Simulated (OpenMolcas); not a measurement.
# One shape, several levels: triplet [AlH4]−

We compute a comparison of 6 runs (UHF/STO-3G, U-r2SCAN/STO-3G, UPBE/STO-3G, USVWN5/STO-3G, ROMP2/STO-3G, ROCCSD(T)/STO-3G) of triplet [AlH4]−. 

The results are computed with OpenMolcas 26.06.

## Step 1: The structure to begin with

The species is [AlH4]− (5 atoms), meant as a triplet with charge -1. As SMILES of the parent species, `[AlH4-]`. The shape comes from GFN2-xTB, which is rough for such elements, and wasn't checked as a minimum. That shape belongs to the parent species and isn't relaxed for this state.

Bond lengths: Al1–H2 1.628 Å, Al1–H3 1.628 Å, Al1–H4 1.628 Å, Al1–H5 1.627 Å. Angles: H2–Al1–H3 109.4°, H2–Al1–H4 109.5°, H2–Al1–H5 109.4°, H3–Al1–H4 109.5°, H3–Al1–H5 109.4°, H4–Al1–H5 109.6°.

## Step 2: A single-point energy at UHF/STO-3G (run 1)

Input file struct.xyz:

```xyz
5

Al    -0.000020     0.000060    -0.001080
H      1.443510    -0.504270     0.556410
H     -1.182970    -0.604500     0.939130
H     -0.203840    -0.517130    -1.530710
H     -0.056670     1.625850     0.036250
```

Input file test.inp:

```
* AlH4 Hartree-Fock

&GATEWAY
  BasLib=$CurrDir
  Coord=struct.xyz
  Basis=STO-3G
  Group=NoSym

&SEWARD

&SCF
  UHF
  Charge=-1
  Spin=3
  Thresholds=1e-10 1e-07 1e-07 1e-05
  PrOrbitals=1 1
```

The basis set STO-3G is read from a file made from the Basis Set Exchange's data (not shown).

The run is started by

```console
$ export MOLCAS_MEM=1860
$ pymolcas test.inp > test.log
```

The program printed:

```text
--- Start Module: gateway ---
[...]
--- Stop Module: gateway /rc=_RC_ALL_IS_WELL_ ---
--- Start Module: seward ---
[...]
      Basis functions           13
--- Stop Module: seward /rc=_RC_ALL_IS_WELL_ ---
--- Start Module: scf ---
[...]
       Convergence after  23 Iterations
[...]
::    Total SCF energy                               -240.7134690707
[...]
      Total spin, S                                     1.0003079194
[...]
      Total electronic charge=   18.000000
      Total            charge=   -1.000000
[...]
      Dipole Moment (debye):
      Origin of the operator (angstrom)=   -0.0000    0.0001   -0.0009
                   X= -2.9763E-01               Y= -7.5018E-01               Z= -2.2251E+00           Total=  2.3669E+00
      Center of Charge (angstrom)
[...]
--- Stop Module: scf /rc=_RC_ALL_IS_WELL_ ---
[...]
```

It took 1.9 s on 1 thread of Arm Neoverse V1, shared host; peak memory 0.37 GiB.

## Step 3: The energy at U-r2SCAN/STO-3G (run 2)

struct.xyz is that of step 2.

Input file test.input:

```
&gateway
  baslib=$CurrDir
  coord=struct.xyz
  basis=STO-3G
  group=NoSym

&seward
  gridinput
  Grid=UltraFine
  End of Grid

&scf
  uhf
  charge=-1
  spin=3
  ksdft=2
  1.0 MGGA_X_R2SCAN
  1.0 MGGA_C_R2SCAN
  thresholds=1e-10 1e-07 1e-07 1e-05
  prorbitals=1 1
```

The basis set STO-3G is read from a file made from the Basis Set Exchange's data (not shown).

The run is started by

```console
$ export MOLCAS_MEM=1860
$ pymolcas test.input > test.log
```

The program printed:

```text
--- Start Module: gateway ---
[...]
--- Stop Module: gateway /rc=_RC_ALL_IS_WELL_ ---
--- Start Module: seward ---
[...]
      Basis functions           13
--- Stop Module: seward /rc=_RC_ALL_IS_WELL_ ---
--- Start Module: scf ---
[...]
       Convergence after  39 Iterations
[...]
::    Total KS-DFT energy                            -241.2802906406
[...]
      Total spin, S                                     1.0000068412
[...]
      Total electronic charge=   18.000000
      Total            charge=   -1.000000
[...]
      Dipole Moment (debye):
      Origin of the operator (angstrom)=   -0.0000    0.0001   -0.0009
                   X=  1.2877E+00               Y= -4.4902E-01               Z=  5.0073E-01           Total=  1.4528E+00
      Center of Charge (angstrom)
[...]
--- Stop Module: scf /rc=_RC_ALL_IS_WELL_ ---
[...]
```

Run time: 20 s. Hardware: 1 thread of Arm Neoverse V1, shared host; peak memory 0.37 GiB.

## Step 4: A single-point energy at UPBE/STO-3G (run 3)

struct.xyz is that of step 3.

Input file test.inp:

```
&GATEWAY
  BasLib = $CurrDir
  Coord = struct.xyz
  Basis = STO-3G
  Group = NoSym

&SEWARD
  GridInput
  Grid=UltraFine
  End of Grid

&SCF
  UHF
  Charge = -1
  Spin = 3
  KSDFT = PBE
  Thresholds = 1e-10 1e-07 1e-07 1e-05
  PrOrbitals = 1 1
```

The basis set STO-3G is read from a file made from the Basis Set Exchange's data (not shown).

The run is started by

```console
$ export MOLCAS_MEM=1860
$ pymolcas test.inp > test.log
```

The program printed:

```text
--- Start Module: gateway ---
[...]
--- Stop Module: gateway /rc=_RC_ALL_IS_WELL_ ---
--- Start Module: seward ---
[...]
      Basis functions           13
--- Stop Module: seward /rc=_RC_ALL_IS_WELL_ ---
--- Start Module: scf ---
[...]
       Convergence after  98 Iterations
[...]
::    Total KS-DFT energy                            -241.1569236044
[...]
      Total spin, S                                     1.0007792212
[...]
      Total electronic charge=   18.000000
      Total            charge=   -1.000000
[...]
      Dipole Moment (debye):
      Origin of the operator (angstrom)=   -0.0000    0.0001   -0.0009
                   X= -4.5179E-03               Y=  1.8144E-03               Z= -3.9928E-03           Total=  6.2966E-03
      Center of Charge (angstrom)
[...]
--- Stop Module: scf /rc=_RC_ALL_IS_WELL_ ---
[...]
```

Run time: 30 s. Hardware: 1 thread of Arm Neoverse V1, shared host; peak memory 0.37 GiB.

Runs 4 to 5 aren't shown in full; the table further down has their settings and results.

## Step 5: A single-point energy at ROCCSD(T)/STO-3G (run 6)

struct.xyz is that of step 4.

Input file test.inp:

```
>>> EXPORT MOLCAS_PRINT=2

&GATEWAY
 BasLib=$CurrDir
 Coord=struct.xyz
 Basis=STO-3G
 Group=NoSym

&SEWARD

&SCF
 UHF
 Charge=-1
 Spin=3
 Thresholds=1e-10 1e-07 1e-07 1e-05
 PrOrbitals=1 1

&RASSCF
 FileOrb=$Project.UnaOrb
 Spin=3
 Nactel=2 0 0
 Inactive=8
 Ras2=2
 OutOrbitals=Canonical
 OrbListing=Nothing

&MOTRA
 JobIph
 Frozen=5

&CCSDT
 CCT
 Triples=3
 Iterations=80
 Accuracy=1e-08
 Extrapolation=5 4
```

The basis set STO-3G is read from a file made from the Basis Set Exchange's data (not shown).

The run is started by

```console
$ export MOLCAS_MEM=1860
$ pymolcas test.inp > test.log
```

The program printed:

```text
--- Start Module: gateway ---
[...]
--- Stop Module: gateway /rc=_RC_ALL_IS_WELL_ ---
[...]
      Basis functions           13
[...]
       Convergence after  23 Iterations
[...]
::    Total SCF energy                               -240.7134690707
[...]
      Total spin, S                                     1.0003079194
[...]
      Number of active orbitals                  2
[...]
      Spin quantum number                      1.0
[...]
      Active orbitals                            2
[...]
      Number of CSFs                             1
[...]
      Number of root(s) required                 1
[...]
      Convergence after  8 iterations
[...]
      printout of CI-coefficients larger than  0.05 for root  1
      energy=    -240.713247
      conf/sym  11     Coeff  Weight
             1  uu   1.00000 1.00000
      Natural orbitals and occupation numbers for root  1
      sym 1:   1.000000   1.000000
      ************************************************************************************************************************
      *                                                    Final results                                                     *
[...]
::    RASSCF root number  1 Total energy:   -240.71324650
[...]
      Total electronic charge=   18.000000
      Total            charge=   -1.000000
[...]
      Dipole Moment (debye):
      Origin of the operator (angstrom)=   -0.0000    0.0001   -0.0009
                   X= -2.9770E-01               Y= -7.5041E-01               Z= -2.2260E+00           Total=  2.3679E+00
      Center of Charge (angstrom)
[...]
--- Start Module: motra ---
[...]
--- Start Module: ccsdt ---
[...]
      Convergence after                    36  Iterations
      Total energy (diff) :    -240.76287074       0.00000000
[...]
 METHOD                       : CCSD+T(CCSD)+<T3(1)WT1>+<T3(1)UT2> = CCSD(T)
[...]
       CCSD     =      -240.7628707448727
[...]
```

It took 2.7 s on 1 thread of Arm Neoverse V1, shared host; peak memory 0.37 GiB.

## Step 6: The series

```csv
run,level,integration grid,frozen core orbitals,energy (Eh),HOMO energy (eV),⟨S²⟩,wall time
1,UHF/STO-3G,–,–,-240.713469,10.58,2.001,1.9 s
2,U-r2SCAN/STO-3G,UltraFine,–,-241.280291,14.98,2.000,20 s
3,UPBE/STO-3G,UltraFine,–,-241.156924,15.45,2.002,30 s
4,USVWN5/STO-3G,UltraFine,–,-240.162034,15.79,2.002,19 s
5,ROMP2/STO-3G,–,5,-240.745457,–,–,2.6 s
6,ROCCSD(T)/STO-3G,–,5,-240.763603,–,–,2.7 s
```

## Step 7: What came out

| quantity | value |
| --- | --- |
| run 6: total energy | -240.76360 Eh |
| run 6: (T) correction | -0.73 mEh |

**Reading.** Totals of different functionals can't be ranked against each other. In runs 1, 2, 3, 4 the HOMO lies above zero, so the outermost electron may be held by the basis alone. In runs 1, 2, 3, 4, 5, 6 the basis is minimal, so the values are rough. All runs together took 76 s, the longest 30 s.
